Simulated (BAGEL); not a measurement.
# B3LYP/def2-SVPD (density fitting with qzvpp-jkfit) run of C2H6N− (SMILES C[N-]C)

What is the energy change on altering one bond length of C2H6N− at B3LYP/def2-SVPD (density fitting with qzvpp-jkfit)? 

The calculation is run with BAGEL 1.2.2.

1 further run of the same task is left out (set aside as unsound or not needed).

## Step 1: The molecule

C2H6N− has 9 atoms, charge -1, and is taken as a singlet. As SMILES, `C[N-]C`. The coordinates come from a PBE0-D4/def2-TZVPD relaxation.

Bond lengths: C1–N2 1.402 Å, N2–C3 1.402 Å, C1–H4 1.136 Å, C1–H5 1.102 Å, C1–H6 1.136 Å, C3–H7 1.136 Å, C3–H8 1.102 Å, C3–H9 1.136 Å. Some angles: C1–N2–C3 108.9°, N2–C1–H4 114.8°, N2–C1–H5 111.8°, N2–C1–H6 114.8°, N2–C3–H7 114.8°, N2–C3–H8 111.8°, N2–C3–H9 114.8°, H4–C1–H5 105.9°, H4–C1–H6 102.7°, H5–C1–H6 105.9°.

## Step 2: The energy at B3LYP/def2-SVPD (density fitting with qzvpp-jkfit)

Contents of input.json:

```json
{ "bagel": [

{
  "title": "molecule",
  "basis": "def2-svpd.json",
  "df_basis": "qzvpp-jkfit",
  "angstrom": "true",
  "geometry": [
    { "atom": "C", "xyz": [   -0.215500,    0.815400,   -0.773200 ] },
    { "atom": "N", "xyz": [    0.473300,   -0.400500,   -0.660100 ] },
    { "atom": "C", "xyz": [    0.310000,   -0.895300,    0.641500 ] },
    { "atom": "H", "xyz": [   -1.330600,    0.752000,   -0.567800 ] },
    { "atom": "H", "xyz": [   -0.118500,    1.248200,   -1.781900 ] },
    { "atom": "H", "xyz": [    0.125500,    1.624700,   -0.053300 ] },
    { "atom": "H", "xyz": [   -0.767300,   -1.081600,    0.948500 ] },
    { "atom": "H", "xyz": [    0.834500,   -1.854000,    0.783400 ] },
    { "atom": "H", "xyz": [    0.688700,   -0.208900,    1.463000 ] }
  ]
},
{ "title": "ks", "xc_func": "b3lyp", "charge": -1 },
{ "title": "print", "file": "orbitals.molden", "orbitals": "true" }

]}
```

The basis set def2-SVPD is read from a file made from the Basis Set Exchange's data (not shown).

Started as:

```console
$ BAGEL_NUM_THREADS=1 BAGEL input.json > input.out
```

Standard output:

```text
* using 1 threads per process

  ===============================================================
  ===============================================================

  *** Geometry ***

  { "atom" : "C", "xyz" : [     -0.407236,      1.540883,     -1.461136 ] },
  { "atom" : "N", "xyz" : [      0.894407,     -0.756835,     -1.247408 ] },
  { "atom" : "C", "xyz" : [      0.585815,     -1.691872,      1.212259 ] },
  { "atom" : "H", "xyz" : [     -2.514470,      1.421074,     -1.072986 ] },
  { "atom" : "H", "xyz" : [     -0.223933,      2.358756,     -3.367303 ] },
  { "atom" : "H", "xyz" : [      0.237161,      3.070238,     -0.100722 ] },
  { "atom" : "H", "xyz" : [     -1.449987,     -2.043928,      1.792405 ] },
  { "atom" : "H", "xyz" : [      1.576976,     -3.503552,      1.480411 ] },
  { "atom" : "H", "xyz" : [      1.301454,     -0.394764,      2.764669 ] },

  Number of auxiliary basis functions:      335

  Since a DF basis is specified, we compute 2- and 3-index integrals:
    o Being stored without compression. Storage requirement is 0.031 GB

  Number of basis functions:      108
  Number of electrons      :       25

    * METHOD: MOLECULE                             0.13

  *** Kohn-Sham DFT ***

    * Removing 16055 points whose weight is below 1.00e-10
    * Grid points: 118099

  === Nuclear Repulsion ===
    77.5450313998

       - DIIS with orbital gradients will be used.

  === KS iteration (b3lyp / def2-svpd.json) ===
      0       -107.31582954          0.12514666           0.37
      1       -109.32452918          0.13916645           0.36
      2       -110.22335402          0.17202290           0.36
      3       -132.06911660          0.06432129           0.36
      4       -133.02901906          0.05117666           0.36
      5       -133.69916728          0.03940399           0.36
      6       -134.11353486          0.02433921           0.36
      7       -134.40819001          0.00708893           0.35
      8       -134.43230315          0.00051851           0.35
      9       -134.43243431          0.00010070           0.35
     10       -134.43243823          0.00003662           0.36
     11       -134.43243868          0.00000671           0.36
     12       -134.43243870          0.00000231           0.36
     13       -134.43243870          0.00000104           0.36
     14       -134.43243870          0.00000030           0.36
     15       -134.43243870          0.00000013           0.36
     16       -134.43243870          0.00000003           0.36
     17       -134.43243870          0.00000001           0.36
     18       -134.43243870          0.00000000           0.36
    * SCF iteration converged.

    * Permanent dipole moment:
           (    0.235669,    -0.199636,    -0.328912) a.u.

    * METHOD: KS                                   7.50

    * METHOD: PRINT                                0.03

  ===============================================================
```

It took 7.8 s on 1 thread of Arm Neoverse V1, shared host; peak memory 0.56 GiB.

## Step 3: The distorted shape at the same level

Contents of input.json:

```json
{ "bagel": [

{
  "title": "molecule",
  "basis": "def2-svpd.json",
  "df_basis": "qzvpp-jkfit",
  "angstrom": "true",
  "geometry": [
    { "atom": "C", "xyz": [    1.077292,    1.038966,   -1.141609 ] },
    { "atom": "N", "xyz": [    1.766092,   -0.176934,   -1.028509 ] },
    { "atom": "C", "xyz": [    1.602792,   -0.671734,    0.273091 ] },
    { "atom": "H", "xyz": [   -0.037808,    0.975566,   -0.936209 ] },
    { "atom": "H", "xyz": [    1.174292,    1.471766,   -2.150309 ] },
    { "atom": "H", "xyz": [    1.418292,    1.848266,   -0.421709 ] },
    { "atom": "H", "xyz": [   -0.767300,   -1.081600,    0.948500 ] },
    { "atom": "H", "xyz": [    2.127292,   -1.630434,    0.414991 ] },
    { "atom": "H", "xyz": [    1.981492,    0.014666,    1.094591 ] }
  ]
},
{ "title": "ks", "xc_func": "b3lyp", "charge": -1 },
{ "title": "print", "file": "orbitals.molden", "orbitals": "true" }

]}
```

The basis set def2-SVPD is read from a file made from the Basis Set Exchange's data (not shown).

Started as:

```console
$ BAGEL_NUM_THREADS=1 BAGEL input.json > input.out
```

Standard output:

```text
* using 1 threads per process

  ===============================================================
  ===============================================================

  *** Geometry ***

  { "atom" : "C", "xyz" : [      2.035787,      1.963361,     -2.157328 ] },
  { "atom" : "N", "xyz" : [      3.337430,     -0.334357,     -1.943600 ] },
  { "atom" : "C", "xyz" : [      3.028838,     -1.269393,      0.516067 ] },
  { "atom" : "H", "xyz" : [     -0.071447,      1.843553,     -1.769179 ] },
  { "atom" : "H", "xyz" : [      2.219090,      2.781235,     -4.063495 ] },
  { "atom" : "H", "xyz" : [      2.680183,      3.492717,     -0.796915 ] },
  { "atom" : "H", "xyz" : [     -1.449987,     -2.043928,      1.792405 ] },
  { "atom" : "H", "xyz" : [      4.019999,     -3.081074,      0.784219 ] },
  { "atom" : "H", "xyz" : [      3.744477,      0.027715,      2.068477 ] },

  Number of auxiliary basis functions:      335

  Since a DF basis is specified, we compute 2- and 3-index integrals:
    o Being stored without compression. Storage requirement is 0.031 GB

  Number of basis functions:      108
  Number of electrons      :       25

    * METHOD: MOLECULE                             0.13

  *** Kohn-Sham DFT ***

    * Removing 14792 points whose weight is below 1.00e-10
    * Grid points: 119362

  === Nuclear Repulsion ===
    74.7572537221

       - DIIS with orbital gradients will be used.

  === KS iteration (b3lyp / def2-svpd.json) ===
      0       -107.04862598          0.12285884           0.36
      1       -104.77587842          0.13832788           0.35
      2       -110.49341330          0.16148338           0.35
      3       -131.71985470          0.05865974           0.35
      4       -132.79452954          0.04663461           0.36
      5       -133.84633299          0.02844032           0.37
      6       -134.14149407          0.01933119           0.37
      7       -134.30862917          0.00924900           0.36
      8       -134.33781988          0.00536951           0.36
      9       -134.35008856          0.00117293           0.36
     10       -134.35074020          0.00022997           0.36
     11       -134.35076652          0.00014187           0.37
     12       -134.35077879          0.00003783           0.37
     13       -134.35077974          0.00002423           0.37
     14       -134.35078019          0.00000317           0.36
     15       -134.35078019          0.00000172           0.36
     16       -134.35078019          0.00000037           0.35
     17       -134.35078019          0.00000022           0.34
     18       -134.35078019          0.00000006           0.35
     19       -134.35078019          0.00000002           0.35
     20       -134.35078019          0.00000002           0.35
     21       -134.35078019          0.00000001           0.35
    * SCF iteration converged.

    * Permanent dipole moment:
           (   -1.843940,    -1.406811,     0.950818) a.u.

    * METHOD: KS                                   8.54

    * METHOD: PRINT                                0.03

  ===============================================================
```

Run time: 9 s. Hardware: 1 thread of Arm Neoverse V1, shared host; peak memory 0.56 GiB.

## Step 4: Results

At B3LYP/def2-SVPD (density fitting with qzvpp-jkfit):

```
                                                              quantity          value
                                             first shape: total energy  -134.43244 Eh
                                              first shape: HOMO energy        1.70 eV
                                              first shape: LUMO energy        4.98 eV
    first shape: HOMO–LUMO gap (to an unbound level, set by the basis)        3.28 eV
                                         distorted shape: total energy  -134.35078 Eh
                                          distorted shape: HOMO energy        0.43 eV
                                          distorted shape: LUMO energy        3.50 eV
distorted shape: HOMO–LUMO gap (to an unbound level, set by the basis)        3.07 eV
     energy change with the C3–H7 bond stretched from 1.136 to 2.498 Å       2.222 eV
```

What this shows: With the C3–H7 bond stretched from 1.136 to 2.498 Å the energy rises by 2.22 eV (51 kcal/mol). The first shape isn't relaxed at this level, so the change isn't measured from a minimum. The HOMO (first shape) lies at positive energy, 1.70 eV; only total energies tell whether the electron is bound. The HOMO (distorted shape) lies at positive energy, 0.43 eV; only total energies tell whether the electron is bound.
